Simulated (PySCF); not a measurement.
Unknown compound

Molecular formula: C7H7F. Simulated spectra:

$^{1}$H NMR (500 MHz, computed): δ 7.49 (t, J = 8.5 Hz, 2H), 7.38 (dt, J = 8.7, 1.4 Hz, 2H), 7.34 (tt, J = 8.3, 1.2 Hz, 1H), 5.62 (dq, J = 54.3, 1.3 Hz, 2H).

$^{13}$C{$^{1}$H} NMR (computed): δ 148.4 (d, J = 16.6 Hz), 137.8 (2C), 135.9, 131.1 (d, J = 11.2 Hz, 2C), 85.1 (d, J = 237.0 Hz).

Computed data (PySCF): NMR shieldings at CAM-B3LYP/pcSseg-1/GIAO, J couplings at B3LYP/pcJ-1 (spin–dipole term only in couplings to heteroatoms), PBE0-D3(BJ)/def2-SVP geometry. One conformer, no solvent, relativity neglected, one averaged value for each set of equivalent atoms.

Chemical shifts δ = σref − σ; $^{1}$H, $^{13}$C against TMS, all at this level.

Q: Propose a structure and justify it.

A: 
- The formula gives 4 degrees of unsaturation (1 ring in the answer).
- 5 carbon signals for 7 carbons: some carbons are equivalent by symmetry or fast rotation.
- Carbon types of the structure: 1 × C, 5 × CH, 1 × CH2, which accounts for all hydrogens.
- δC 148.4: substituted aromatic carbon.
- δC 137.8, 135.9, 131.1: aromatic CH; the aromatic region.
- δC 85.1: sp3 CH2 bonded to F, on an aromatic ring; pulled downfield by the heteroatom.
- δH 7.49, 7.38, 7.34: hydrogen on an aromatic CH; the ring current deshields protons in the ring plane.
- δH 5.62: hydrogen on an sp3 CH2 bonded to F, on an aromatic ring; its carbon carries F, hence the downfield position.

These data were computed for SMILES FCc1ccccc1.

The shifts were computed for this structure.

C–F couplings over four or more bonds (about 3 Hz to the para carbon of a fluoroarene) are left out. Common functionals overestimate the size of one-bond C–F couplings by tens of Hz; these are unscaled. Multiplet labels drop couplings under 1 Hz and merge nearly equal ones. Couplings among chemically equivalent protons are left out too, so labels in AA′BB′ or AA′XX′ sets are apparent multiplicities. Unscaled 3J(H,H) at this level run about 10 % above measured values. Shifts are as computed, not scaled to solution data. Of 1211 compounds with measured shifts, 218 miss one by over three times the rms of a fit or turn the order of signals round; such compounds aren't used in these exercises.

Wall time of the runs with 15 atoms in the input: CAM-B3LYP/pcSseg-1 NMR shielding, 24 s; B3LYP/pcJ-1 indirect spin-spin coupling, 65 s. They ran on one thread (processor not recorded). Each time covers all that its run computed.
